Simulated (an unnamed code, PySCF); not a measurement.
Wanted: the gas-phase enthalpy of formation of O=C1CC(F)C1 [3-fluorocyclobutan-1-one] at 298 K. Reaction (SMILES): O=C1CC(F)C1 [3-fluorocyclobutan-1-one] + 6 C (CH4) → C=O (CH2O) [formaldehyde] + 4 CC (C2H6) + CF (CH3F); bond separation energy.

Structures are relaxed separately at B3LYP-D3(BJ)/def2-TZVP in the unnamed code, one conformer each, not searched for the lowest. Correlated levels leave the core frozen unless marked. Open shells are spin-unrestricted. No spin-orbit coupling. Non-relativistic. CBS marks a two-point X^-3 extrapolation of the correlation energy; Hartree-Fock from the larger set. [CCSD(T)-MP2]/basis is that difference in the basis named. Thermal terms are rigid-rotor harmonic-oscillator values from B3LYP-D3(BJ) frequencies (unnamed code or PySCF) at 298.15 K and 1 atm. 1 Eh = 627.5095 kcal/mol. PBE is always shown; the other two functionals were drawn at random. The atomisation route leaves out scalar relativity and anharmonic zero-point terms, the atoms' spin-orbit terms, and in the frozen-core level the core correlation. Atomic data: G2/97 table in ASE.

Tabulated enthalpies of formation of the partners: C (CH4) -17.8 kcal/mol, ATcT 1.112; C=O (CH2O) -26.1 kcal/mol, ATcT 1.112; CC (C2H6) -20.0 kcal/mol, ATcT 1.112; CF (CH3F) -56.5 kcal/mol, ATcT 1.112.

```
level                                                       computed ΔH of the reaction (kcal/mol)  ΔHf by atomisation and measured atoms (kcal/mol)
----------------------------------------------------------  --------------------------------------  ------------------------------------------------
PBE/def2-TZVPD (unnamed code)                                                                       14.6                                            -107.2
B3LYP-D3(BJ)/def2-TZVPD (unnamed code + dftd3)                                                      11.5                                             -66.9
PBE0-D4/def2-TZVPD (unnamed code + dftd4)                                                           12.5                                             -81.6
RI-MP2/CBS(cc-pVTZ,cc-pVQZ)+[CCSD(T)-MP2]/cc-pVTZ (unnamed code)                                    11.3                                             -66.9
```

**Question.** Derive ΔHf from the reaction at each level, and compare how far the levels part by the two routes.

**Answer.** 
The partners sum to -55.8 kcal/mol (products minus other reactants), so ΔHf = (-55.8 - ΔH):
- PBE/def2-TZVPD: -70.4
- B3LYP-D3(BJ)/def2-TZVPD: -67.3
- PBE0-D4/def2-TZVPD: -68.3
- RI-MP2/CBS(cc-pVTZ,cc-pVQZ)+[CCSD(T)-MP2]/cc-pVTZ: -67.1
All levels span 3.3 kcal/mol by the reaction and 40.3 by atomisation; without PBE they span 1.2 and 14.7. The target has no sound value in the tables used.
